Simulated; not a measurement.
Input:

Input:
```yaml
crystal:
  periodic: [false, false, false]
  atoms:
    - {symbol: C, position_ang: [-0.69272317, 0.11838624, -0.00471318]}
    - {symbol: N, position_ang: [0.69817852, -0.11549684, -0.01936428]}
    - {symbol: H, position_ang: [-1.22204869, -0.63877871, -0.58426364]}
    - {symbol: H, position_ang: [-0.91948182, 1.14289724, -0.30190122]}
    - {symbol: H, position_ang: [-1.04052385, 0.01034810, 1.04968316]}
    - {symbol: H, position_ang: [1.08188890, -1.05423543, -0.13393290]}
    - {symbol: H, position_ang: [1.36925485, 0.63792927, 0.13424367]}
basis:
  gaussian:
    orbitals: def2-TZVPD
hamiltonian:
  xc: {name: wB97X-V}
total_charge: 1
magnetization: {spin_polarized: true, initial_magnetization: 1}
output: {forces: true}
```

What final total energy does it print?

-95.53400 Eh (wB97X-V/def2-TZVPD). The basis has 119 functions.
